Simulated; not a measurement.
in.yaml

```yaml
crystal:
  periodic: [false, false, false]
  atoms:
    - {symbol: F, position_ang: [0.000000, 0.363379, 1.250957]}
    - {symbol: N, position_ang: [0.000000, 0.458595, -1.488424]}
    - {symbol: Si, position_ang: [0.000000, -0.474516, -0.103907]}
basis:
  gaussian: {orbitals: cc-pVDZ}
total_charge: 1
magnetization: {spin_polarized: false, initial_magnetization: 3}
hamiltonian: {xc: r2scan}
correlation: {method: fic_mrcisd_q, electrons: outside_noble_gas, active_space: {window: {electrons: 5, orbitals: 5}}}
scf: {lower_state_search: off}
```

```sh
$ dft run in.yaml --threads 1 --pin off --events-out ev --progress --plain --max-ram 2393MiB
```

Q: What does the program do with this input?

A: Refused. The input was made wrong on purpose (active space on a functional), so the run isn't a sound calculation of what was asked.
```
Error: invalid value for `correlation.active_space`: it starts from restricted Hartree–Fock orbitals; set hamiltonian.xc: hf without magnetization.spin_polarized
```

Timing: the run behind this (3 atoms in its input) lasted 0.03 s of wall time on one thread of Arm Neoverse V1. The host was shared, so the time is rough. The program was a development build.
